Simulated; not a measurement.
Input for the program: R-PBE0/def2-TZVPPD on HCl (SMILES Cl) with ghost functions, monomers drawn apart or pushed together. Files ending in .json are basis or fitting sets from the Basis Set Exchange.

Input:
```yaml
crystal:
  periodic: [false, false, false]
  atoms:
    - {symbol: Cl, position_ang: [-0.23466976, 0.31584645, -0.70187454]}
    - {symbol: H, position_ang: [-0.51165338, 0.48619689, 0.55671537]}
basis:
  gaussian:
    orbitals: def2-TZVPPD.json
    ghost_atoms:
      - {symbol: S, position_ang: [-0.86260529, 0.59821536, 2.67388782]}
      - {symbol: H, position_ang: [0.43139309, 0.36366670, 2.94815791]}
      - {symbol: H, position_ang: [-1.17715871, -0.70629500, 2.73695976]}
hamiltonian:
  xc: {name: PBE0}
scf: {lower_state_search: off}
```

The head of its log:

```
WARN dft: RAYON_NUM_THREADS=1 ignored (pool sized by the plan → 1); use --threads N
Functional definition: PBE0
these checks for a lower state are left out or cut short: stability, starts, cluster_reference, orbital_swaps, neighbouring_geometries, increment
integrals: 0.06 GiB planned
812 factors; their error is unknown
mean field: 0.50 GiB planned
mean field evaluation 1: about -12535.1161 eV, gradient 9.4e0 eV
mean field evaluation 2: about -12535.1827 eV, gradient 9.1e0 eV
```

**Question.** Give the final energy of this run.

**Answer.** -460.6665 hartree.
